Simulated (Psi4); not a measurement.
**A workflow on C2H3N (SMILES C=C[N])**

Wanted: a structure relaxation (UBP86/cc-pVDZ), then the harmonic vibrations, then a single-point energy (UMP2/def2-TZVPP) of C2H3N. 

Program for the calculation: Psi4 1.11.

### 1 Starting point

C2H3N has 6 atoms, charge 0, and is taken as a triplet. SMILES: `C=C[N]`. The coordinates come from a GFN2-xTB relaxation. The run starts from this shape.

Bond lengths: C1–C2 1.391 Å, C2–N3 1.261 Å, C1–H4 1.075 Å, C1–H5 1.074 Å, C2–H6 1.103 Å. Angles: C1–C2–N3 128.2°, C1–C2–H6 115.5°, N3–C2–H6 116.3°, C2–C1–H4 119.7°, C2–C1–H5 121.3°, H4–C1–H5 119.0°.

### 2 A structure relaxation at UBP86/cc-pVDZ (density fitting) (run 1)

Contents of input.dat:

```
memory 1.6 GB

molecule {
  0 3
  C     -0.445500    -0.098960    -0.560660
  C      0.413230     0.095320     0.516630
  N      0.920770    -0.774650     1.274960
  H     -0.747290    -1.095800    -0.827230
  H     -0.816850     0.729400    -1.134860
  H      0.675640     1.144680     0.731170
}

set basis cc-pVDZ
set reference uks
set geom_maxiter 60

opt("bp86")
```

The run is started by

```console
$ psi4 -n 1 input.dat output.dat
```

output.dat:

```text
[...]
  Running in c1 symmetry.
[...]
  Nuclear repulsion =   58.886400783992606
[...]
  Multiplicity = 3
[...]
  Nalpha       = 12
  Nbeta        = 10
[...]
    Number of basis functions: 57
[...]
   @DF-UKS iter   1:  -132.43323035057176   -2.72636e-01   1.05293e-02 ADIIS/DIIS
[...]
   @DF-UKS iter   9:  -132.65508960083008   -2.27374e-13   2.84503e-09 DIIS
[...]
   @S^2 Observed:                2.023891800E+00
[...]
  @DF-UKS Final Energy:  -132.65508960083008
   => Energetics <=
    Nuclear Repulsion Energy =             57.5815777133105655
    One-Electron Energy =                -291.8436751627773447
    Two-Electron Energy =                 120.3507474274465778
    DFT Exchange-Correlation Energy =     -18.7437395788098655
    Empirical Dispersion Energy =           0.0000000000000000
    VV10 Nonlocal Energy =                  0.0000000000000000
    Total Energy =                       -132.6550896008300811
[...]
  -Total Gradient:
     Atom            X                  Y                   Z
    ------   -----------------  -----------------  -----------------
       1       -0.000048625300    -0.000078976279    -0.000048548773
       2        0.000045940043     0.000065760509     0.000025673107
       3        0.000004844895    -0.000011512465     0.000016578776
       4        0.000017981180     0.000012825195     0.000022744656
       5        0.000023332036     0.000025544701     0.000028401609
       6       -0.000019982976     0.000000001648    -0.000016303928
[...]
```

On the terminal:

```text
Optimizer: Optimization complete!
```

Run time: 20 s. Hardware: 1 thread of Intel Xeon 6975P-C (Granite Rapids), shared host; peak memory 0.46 GiB.

Step by step:

```
step  energy from the first frame kept (eV)  largest force (eV/Å)
   0                                 0.0000                2.6638
   1                                -0.0992                0.6760
   2                                -0.1034                0.3020
   3                                -0.1043                0.0731
   4                                -0.1045                0.0468
   5                                -0.1047                0.0054
```

After the run. Bond lengths: C1–C2 1.412 Å, C2–N3 1.307 Å, C1–H4 1.100 Å, C1–H5 1.099 Å, C2–H6 1.119 Å. Angles: C1–C2–N3 125.2°, C1–C2–H6 117.8°, N3–C2–H6 117.0°, C2–C1–H4 120.0°, C2–C1–H5 120.7°, H4–C1–H5 119.3°.

### 3 Vibrational wavenumbers at UBP86/cc-pVDZ (density fitting) (run 2)

Contents of calc.dat:

```
memory 1600 mb

molecule {
  0 3
  C     -0.453198    -0.096824    -0.570517
  C      0.416843     0.126526     0.519129
  N      0.924576    -0.805303     1.282173
  H     -0.753726    -1.121669    -0.833612
  H     -0.837187     0.745403    -1.163850
  H      0.698168     1.183450     0.753940
}

set basis cc-pVDZ
set reference uks
set t 400.0
set rotational_symmetry_number 1

frequency('bp86')
```

The run is started by

```console
$ psi4 -n 1 calc.dat calc.out
```

calc.out:

```text
[...]
  Running in c1 symmetry.
[...]
  Nuclear repulsion =   57.581583139087833
[...]
  Multiplicity = 3
[...]
  Nalpha       = 12
  Nbeta        = 10
[...]
    Number of basis functions: 57
[...]
   @DF-UKS iter   1:  -132.44872418020057   -3.74376e-01   1.02254e-02 DIIS/ADIIS
[...]
   @DF-UKS iter  13:  -132.65508833706846   -6.53699e-13   4.59450e-09 DIIS
[...]
   @S^2 Observed:                2.023889725E+00
[...]
  @DF-UKS Final Energy:  -132.65508833706846
   => Energetics <=
    Nuclear Repulsion Energy =             57.5872918149789399
    One-Electron Energy =                -291.8545334798690760
    Two-Electron Energy =                 120.3563784814481465
    DFT Exchange-Correlation Energy =     -18.7442251536264664
    Empirical Dispersion Energy =           0.0000000000000000
    VV10 Nonlocal Energy =                  0.0000000000000000
    Total Energy =                       -132.6550883370684630
[...]
  -Total Gradient:
     Atom            X                  Y                   Z
    ------   -----------------  -----------------  -----------------
       1       -0.000248943913     0.000413530332    -0.000460435452
       2        0.000073404838     0.000268821317     0.000177911572
       3       -0.000003405231    -0.000063989441    -0.000002774394
       4        0.000040128206    -0.000011734045     0.000046112142
       5        0.000273976735    -0.000419533917     0.000454167268
       6       -0.000111728659    -0.000173398738    -0.000186606822
[...]
  ==> Harmonic Vibrational Analysis <==
[...]
  Freq [cm^-1]                 415.8439            505.6659            751.4568
[...]
  IR activ [km/mol]            11.9992              0.0377             40.0077
[...]
  Freq [cm^-1]                 850.3541            939.6582           1147.1487
[...]
  Freq [cm^-1]                1173.3473           1374.4505           1408.2930
[...]
```

On the terminal:

```text
Warning: used thermodynamics relations inappropriate for low-frequency modes: ['415.8439' '505.6659']
```

Wall time 1.8 min (1 thread of Intel Xeon 6975P-C (Granite Rapids), shared host); peak memory 0.45 GiB.

### 4 A single-point energy at UMP2/def2-TZVPP (density fitting, density fitting for correlation) (run 3)

Contents of c2h3n.inp:

```
memory 1.6 GB

molecule {
  0 3
  C
  C 1 1.412156
  N 2 1.307033 1 125.243
  H 1 1.099929 2 120.0177 3 -0.006
  H 1 1.099472 4 119.29021 2 -179.99845
  H 2 1.118646 3 116.95958 1 179.98735
  units angstrom
}

set {
  basis def2-TZVPP
  reference uhf
  num_frozen_docc 3
}

energy('mp2')
```

The run is started by

```console
$ psi4 c2h3n.inp c2h3n.out -n 1
```

c2h3n.out:

```text
[...]
  Running in c1 symmetry.
[...]
  Nuclear repulsion =   57.581575328290413
[...]
  Multiplicity = 3
[...]
  Nalpha       = 12
  Nbeta        = 10
[...]
    Number of basis functions: 135
[...]
   @DF-UHF iter   1:  -131.80950696607135   -1.07425e+00   2.29727e-03 ADIIS/DIIS
[...]
   @DF-UHF iter  17:  -131.92037211533142   -1.02318e-11   5.67079e-09 DIIS
[...]
   @S^2 Observed:                2.267861658E+00
[...]
  @DF-UHF Final Energy:  -131.92037211533142
   => Energetics <=
    Nuclear Repulsion Energy =             57.5815753282904126
    One-Electron Energy =                -291.5341513531412829
    Two-Electron Energy =                 102.0322039095194810
    Total Energy =                       -131.9203721153314177
  UHF NO Occupations:
  HONO-2 :   10  A 1.8725723
  HONO-1 :   11  A 1.0000000
[...]
 Multipole Moments:
 ------------------------------------------------------------------------------------
     Multipole            Electronic (a.u.)      Nuclear  (a.u.)        Total (a.u.)
 ------------------------------------------------------------------------------------
 L = 1.  Multiply by 2.5417464519 to convert [e a0] to [Debye]
 Dipole X            :          0.0001488           -0.0002131           -0.0000643
 Dipole Y            :         -1.1738780            1.8800923            0.7062143
 Dipole Z            :          1.8988023           -2.5299576           -0.6311553
 Magnitude           :                                                    0.9471514
[...]
```

Wall time 2.9 s (1 thread of Intel Xeon 6975P-C (Granite Rapids), shared host); peak memory 0.24 GiB.

### 5 Summary of results

| quantity | value |
| --- | --- |
| run 1, UBP86/cc-pVDZ: total energy at the end | -132.65509 Eh |
| run 1, UBP86/cc-pVDZ: dipole moment | 2.36 D |
| run 1, UBP86/cc-pVDZ: HOMO energy (highest over α and β) | -5.82 eV |
| run 1, UBP86/cc-pVDZ: LUMO energy (lowest over α and β) | -3.89 eV |
| run 1, UBP86/cc-pVDZ: ⟨S²⟩ | 2.024 |
| run 2, UBP86/cc-pVDZ: lowest harmonic wavenumber | 416 cm⁻¹ |
| run 2, UBP86/cc-pVDZ: highest harmonic wavenumber | 3197 cm⁻¹ |
| run 2, UBP86/cc-pVDZ: zero-point energy | 106.2 kJ/mol |
| run 2, UBP86/cc-pVDZ: ideal-gas entropy at 400 K (symmetry number 1 as used) | 67.0 cal/(mol K) |
| run 3, UMP2/def2-TZVPP: total energy | -132.35139 Eh |
| run 3, UMP2/def2-TZVPP: HOMO energy (Hartree–Fock orbitals) (highest over α and β) | -11.01 eV |
| run 3, UMP2/def2-TZVPP: LUMO energy (Hartree–Fock orbitals) (lowest over α and β) | 2.32 eV |
| run 3, UMP2/def2-TZVPP: correlation energy (3 core orbitals frozen) | -431.0 mEh |
| run 3, UMP2/def2-TZVPP: ⟨S²⟩ of the reference determinant | 2.268 |

In words: The optimisation (run 1, UBP86/cc-pVDZ) took 6 steps and changed the energy by -0.105 eV. All 12 modes (run 2, UBP86/cc-pVDZ) are real, so the shape is a minimum at this level. ⟨S²⟩ (run 3, UMP2/def2-TZVPP) is 2.27 where a pure triplet has 2.00: the reference is spin-contaminated.
